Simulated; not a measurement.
The gradient vanishes at this geometry of H4Si (charge +1), reached from a start meant as [SiH4]+.

```xyz
5

Si     0.0695     0.6048     0.3662
H     -0.1980     1.2615    -0.9282
H     -1.0137     0.0620     1.2091
H      0.9216    -0.8884    -0.1457
H      0.2207    -1.0399    -0.5014
```
Charge +1, spin multiplicity 2.

Is this stationary point a minimum or a saddle point for r2SCAN/def2-TZVP, unrestricted? Give the evidence from the Hessian.

Minimum. Modes (cm⁻¹): 307, 620, 706, 807, 878, 1168, 2240, 2311, 3595. No other multiplicity that converged ends lower. At this point <S²> = 0.75.
